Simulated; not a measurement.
Relaxing MoOs

Level of theory: DFT PBE, scalar-relativistic, plane waves, PAW. Cutoff 420 eV, Γ-centred k mesh, Gaussian smearing, no spin polarisation in the final step.

MoOs was placed on the CuAu (L1_0) structure type (P4/mmm, No. 123), with Mo in place of Cu, Os in place of Au, at a guessed volume.

```
CELL_PARAMETERS angstrom
2.86833 0.00000 0.00000
0.00000 2.86833 0.00000
0.00000 0.00000 3.75956
ATOMIC_POSITIONS crystal
Mo 0.50000 0.50000 0.50000
Os 0.00000 0.00000 0.00000
```

Steps on the 6×6×4 mesh (2 atoms). 5 of 5 steps are shown, and the free energy counts from the last. Trial steps that were taken back and renewals of the plane-wave basis can be among the rows.

| step | ΔF (meV/atom) | V (Å³/atom) | P (GPa) |
| --- | --- | --- | --- |
| 1 | 52.0 | 15.47 | -7.20 |
| 2 | 25.4 | 14.47 | 13.69 |
| 3 | 0.9 | 15.17 | -2.53 |
| 4 | -0.2 | 15.06 | -0.19 |
| 5 | 0.0 | 15.06 | -0.18 |

A final relaxation ran on a 20×20×14 mesh. The relaxed crystal, P4/mmm (No. 123):

```cif
data_structure
_symmetry_space_group_name_H-M 'P4/mmm'
_symmetry_Int_Tables_number 123
_cell_length_a 2.7784
_cell_length_b 2.7784
_cell_length_c 3.9015
_cell_angle_alpha 90.000
_cell_angle_beta 90.000
_cell_angle_gamma 90.000
_cell_volume 30.12
loop_
_atom_site_label
_atom_site_type_symbol
_atom_site_symmetry_multiplicity
_atom_site_Wyckoff_symbol
_atom_site_fract_x
_atom_site_fract_y
_atom_site_fract_z
_atom_site_occupancy
Mo1 Mo 1 d 0.50000 0.50000 0.50000 1
Os1 Os 1 a 0.00000 0.00000 0.00000 1
```

For MoOs, the volume per atom is 15.06 Å³. The density is 15.78 g/cm³ and the energy over the elements is 0.07 eV/atom. The gap on the 20×20×14 mesh is 0 eV (a metal).

The zero of energy is the elements' standard structures at the same level; no fitted shifts are applied.

The final run used a 20×20×14 mesh on its 2-atom cell and 0.10 eV smearing. For metals, differences of a few meV/atom aren't resolved. Spin–orbit coupling is left out.

A later test with randomly moved atoms came back to it.

Cost: 5 runs of about 3.4 core-minutes in all, on Intel Xeon Platinum 8581C (Emerald Rapids) (shared hosts).